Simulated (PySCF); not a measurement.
Breaking a bond: SMILES FC(F)F. The C1–F5 bond (C1 also carries F, F, H; F5 carries nothing else) is varied alone, starting from the PBE0/def2-TZVP optimised geometry.

Levels: UKS-BP86/6-31G* = unrestricted BP86/6-31G*, spherical d in PySCF 2.14.0; RKS-BP86/6-31G* = PySCF 2.14.0 with restricted BP86/6-31G*, spherical d; RMP2 = MP2 on RHF/6-31G, 4 core orbitals frozen in PySCF; RKS-PBE0 = PySCF with restricted PBE0/6-31G.

Energies are in eV, each relative to the lowest point of its own curve near equilibrium.

```tsv
R / Å	UKS-BP86/6-31G*	RKS-BP86/6-31G*	RMP2	RKS-PBE0
1.07	3.028	3.028	4.026	3.587
1.14	1.455	1.455	?	1.840
1.19	0.768	0.768	1.285	1.040
1.27	0.178	0.178	0.438	0.300
1.30	0.073	0.073	0.254	?
1.33	0.016	0.016	?	?
1.37	0.000	0.000	0.029	0.000
1.41	0.039	0.039	0.000	0.008
1.46	0.145	0.145	0.040	0.088
1.55	0.448	0.448	0.261	?
1.66	0.923	0.923	?	0.854
1.80	1.588	1.588	1.340	1.560
2.01	2.557	2.557	2.352	2.624
2.17	3.214	3.214	3.063	3.364
2.42	4.066	4.067	4.001	4.342
2.69	4.657	4.773	4.753	5.167
2.94	4.981	5.261	5.208	5.752
3.26	5.232	5.704	5.467	6.301
3.59	5.378	5.999	5.406	6.686
4.02	5.475	6.216	4.977	6.992
4.67	5.532	6.355	3.944	7.217
```

Q: What belongs in the gaps?

A: 
- 1.14, RMP2: 2.161
- 1.30, RKS-PBE0: 0.152
- 1.33, RMP2: 0.126
- 1.33, RKS-PBE0: 0.057
- 1.55, RKS-PBE0: 0.370
- 1.66, RMP2: 0.687

The unrestricted determinant behind UKS-BP86/6-31G* is spin-contaminated at 2.42 to 4.67 Å (<S²> up to 0.8, against 0.00 for a pure singlet). The restricted form behind RKS-BP86/6-31G*, RMP2, RKS-PBE0 keeps the bonding electrons paired and can't separate into open-shell fragments. The T1 diagnostic of CCSD on the restricted reference of RMP2 exceeds 0.045 at 2.69 to 4.67 Å. At the longest distance RKS-PBE0 leaves fractional charges on the fragments, a sign of delocalisation error or of the restricted form.
